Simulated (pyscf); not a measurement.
Elementary routes open to H₃C–Si:–Cl [singlet] + H₂ in the gas phase (singlet surface):
A. CH₄ + :HSi–Cl [singlet] (C–Si, H–H broken; C–H, H–Si formed)
B. H₃C–SiH₂–Cl (H–H broken; H–Si, H–Si formed)

PySCF, gas phase, ωB97X-D3(BJ)/def2-SVP geometries.

Q: Rank the routes by free-energy barrier at 900 K, lowest first, for ωB97M-D3(BJ)/def2-TZVP energies (ideal gas, 1 atm, RRHO with modes under 100 cm⁻¹ raised to 100, one conformer, R ln 2 for chiral ones without a mode under 150 cm⁻¹).

A: B (212.9 kJ/mol), A (216.5 kJ/mol)

Route B is the fastest of these, ahead of the next by 3.6 kJ/mol. The most stable products are those of B (ΔG = -68.8 kJ/mol), so kinetics and thermodynamics agree. At 298 K B is still the fastest. Only these routes are compared; each barrier is that of the saddle found, and lower ones may exist.
